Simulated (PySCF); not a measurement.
**doublet C2H3NO+ at 6 levels**

Aim: a comparison of 6 runs (UHF/STO-3G, UHF/3-21G, U-wB97M-V/def2-SVPD, U-wB97X/def2-SVPD, UB2PLYP/def2-SVPD, USCS-MP2/def2-SVPD) of doublet C2H3NO+. 

The results are computed with PySCF 2.14.0.

2 further runs of the same task are left out: 2 set aside as unsound or not needed.

### 1 The structure to begin with

The species is C2H3NO+ (7 atoms), meant as a doublet with charge +1. SMILES of the parent species: `C=CN=O`. Geometry: relaxed at PBE0-D4/def2-TZVP. That shape belongs to the parent species and isn't relaxed for this state.

Bond lengths: C1–C2 1.328 Å, C2–N3 1.420 Å, N3–O4 1.204 Å, C1–H5 1.082 Å, C1–H6 1.084 Å, C2–H7 1.088 Å. Angles: C1–C2–N3 116.9°, C2–N3–O4 113.9°, C1–C2–H7 125.8°, N3–C2–H7 117.3°, C2–C1–H5 122.0°, C2–C1–H6 119.3°, H5–C1–H6 118.6°.

### 2 The energy at UHF/STO-3G (run 1)

calc.py reads:

```python
from pyscf import gto

mol = gto.M(
    atom='''
C      0.154674     1.884151    -0.730965
C     -0.180185    -0.196758     0.632643
N      0.258269    -2.539981    -0.598854
O     -0.075154    -4.355233     0.731834
H     -0.135682     3.752146     0.050380
H      0.736974     1.718460    -2.688740
H     -0.758914    -0.262785     2.603702
''',
    max_memory=1860,
    verbose=3,
    unit='bohr',
    spin=1,
    basis='sto-3g',
    charge=1,
)

mf = mol.UHF()
mf.conv_tol = 1e-10
mf.kernel()
if not mf.converged:
    mf = mf.newton().run(mf.mo_coeff, mf.mo_occ)

e_final = mf.e_tot
print('E = %.10f Eh' % e_final)
```

Command:

```sh
$ OMP_NUM_THREADS=1 python calc.py
```

What it wrote:

```text
converged SCF energy = -203.788715401418  <S^2> = 1.2224644  2S+1 = 2.4269029
E = -203.7887154014 Eh
```

It took 0.87 s on 1 thread of Arm Neoverse V1, shared host; peak memory 0.12 GiB.

### 3 The energy at UHF/3-21G (run 2)

mol.xyz reads:

```xyz
7

C      0.081850     0.997050    -0.386810
C     -0.095350    -0.104120     0.334780
N      0.136670    -1.344100    -0.316900
O     -0.039770    -2.304690     0.387270
H     -0.071800     1.985550     0.026660
H      0.389990     0.909370    -1.422820
H     -0.401600    -0.139060     1.377820
```

run.py reads:

```python
from pyscf import gto

molecule = gto.M(
    atom='mol.xyz',
    spin=1,
    verbose=3,
    basis='3-21g',
    max_memory=1860,
    charge=1,
)

hf = molecule.UHF()
hf.conv_tol = 1e-10
hf.kernel()
if not hf.converged:
    hf = hf.newton().run(hf.mo_coeff, hf.mo_occ)

etot = hf.e_tot
print('E(%s) = %.9f' % ('HF', etot))
```

Command:

```sh
$ OMP_NUM_THREADS=1 python run.py
```

What it wrote:

```text
converged SCF energy = -205.196862632821  <S^2> = 1.0627404  2S+1 = 2.2914977
E(HF) = -205.196862633
```

It took 0.97 s on 1 thread of Arm Neoverse V1, shared host; peak memory 0.12 GiB.

Runs 3 to 4 aren't shown in full; the table further down has their settings and results.

### 4 A single-point energy at UB2PLYP/def2-SVPD (run 5)

run.py reads:

```python
from pyscf import gto, dft, mp

mol = gto.M(
    atom='''
C      0.154674     1.884151    -0.730965
C     -0.180185    -0.196758     0.632643
N      0.258269    -2.539981    -0.598854
O     -0.075154    -4.355233     0.731834
H     -0.135682     3.752146     0.050380
H      0.736974     1.718460    -2.688740
H     -0.758914    -0.262785     2.603702
''',
    max_memory=1860,
    charge=1,
    basis='def2-svpd',
    unit='bohr',
    spin=1,
    verbose=3,
)

mf = dft.UKS(mol)
mf.xc = '0.53*HF + 0.47*B88, 0.73*LYP'
mf.grids.level = 5
mf.conv_tol = 1e-10
mf.kernel()
if not mf.converged:
    mf = mf.newton().run(mf.mo_coeff, mf.mo_occ)

pt = mp.MP2(mf, frozen=4).run()
etot = mf.e_tot + 0.27 * pt.e_corr
print('PT2 part  %.8f' % (0.27 * pt.e_corr))
print(f'total energy: {etot:.8f} hartree')
```

Command:

```sh
$ OMP_NUM_THREADS=1 python run.py
```

What it wrote:

```text
WARN: HOMO -0.237055384978785 >= LUMO -0.237055384978786

converged SCF energy = -206.999016432323  <S^2> = 0.84513261  2S+1 = 2.0929717
E(UMP2) = -207.760111569541  E_corr = -0.761095137218202
E(SCS-UMP2) = -207.735669831177  E_corr = -0.736653398854804
PT2 part  -0.20549569
total energy: -207.20451212 hartree
```

Wall time 66 s (1 thread of Arm Neoverse V1, shared host); peak memory 0.56 GiB.

### 5 The energy at USCS-MP2/def2-SVPD (run 6)

run.py reads:

```python
from pyscf import gto, mp

mol = gto.M(
    atom='''
C      0.154674     1.884151    -0.730965
C     -0.180185    -0.196758     0.632643
N      0.258269    -2.539981    -0.598854
O     -0.075154    -4.355233     0.731834
H     -0.135682     3.752146     0.050380
H      0.736974     1.718460    -2.688740
H     -0.758914    -0.262785     2.603702
''',
    spin=1,
    charge=1,
    verbose=3,
    max_memory=1860,
    unit='bohr',
    basis='def2-svpd',
)

mf = mol.UHF()
mf.conv_tol = 1e-10
mf.kernel()
if not mf.converged:
    mf = mf.newton().run(mf.mo_coeff, mf.mo_occ)

pt = mp.MP2(mf, frozen=4).run()
energy = mf.e_tot + 1.2 * pt.e_corr_os + pt.e_corr_ss / 3
print('Final energy', energy)
```

Command:

```sh
$ OMP_NUM_THREADS=1 python run.py
```

What it wrote:

```text
converged SCF energy = -206.221227333549  <S^2> = 1.0954905  2S+1 = 2.3199056
E(UMP2) = -206.796306327037  E_corr = -0.575078993488323
E(SCS-UMP2) = -206.779383260124  E_corr = -0.558155926575343
Final energy -206.7793832601245
```

It took 8.4 s on 1 thread of Arm Neoverse V1, shared host; peak memory 0.31 GiB.

### 6 Overview of the runs

| run | level | integration grid | nlc grid | energy (Eh) | HOMO energy (eV) | LUMO energy (eV) | ⟨S²⟩ | wall time |
| --- | --- | --- | --- | --- | --- | --- | --- | --- |
| 1 | UHF/STO-3G | – | – | -203.788715 | -17.45 | -4.54 | 1.222 | 0.87 s |
| 2 | UHF/3-21G | – | – | -205.196863 | -18.41 | -6.57 | 1.063 | 0.97 s |
| 3 | U-wB97M-V/def2-SVPD | 5 | 1 | -207.317316 | -18.06 | -9.18 | 0.778 | 3.8 min |
| 4 | U-wB97X/def2-SVPD | 5 | – | -207.337462 | -18.20 | -9.09 | 0.790 | 80 s |
| 5 | UB2PLYP/def2-SVPD | 5 | – | -207.204512 | -16.80 | -9.42 | 0.845 | 66 s |
| 6 | USCS-MP2/def2-SVPD | – | – | -206.779383 | -18.44 | -6.42 | 1.095 | 8.4 s |

### 7 What came out

| quantity | value |
| --- | --- |
| run 6: total energy | -206.77938 Eh |
| run 6: HOMO energy (Hartree–Fock orbitals) (highest over α and β) | -18.44 eV |
| run 6: LUMO energy (Hartree–Fock orbitals) (lowest over α and β) | -6.42 eV |
| run 6: correlation energy (4 core orbitals frozen) | -558.2 mEh |
| run 6: ⟨S²⟩ of the reference determinant | 1.095 |

**Reading.** Totals of different functionals can't be ranked against each other. In run 1 the basis is minimal, so the values are rough. Spin contamination of the reference: run 1 ⟨S²⟩ = 1.22, run 6 ⟨S²⟩ = 1.10, run 2 ⟨S²⟩ = 1.06. All runs together took 6.4 min, the longest 3.8 min.
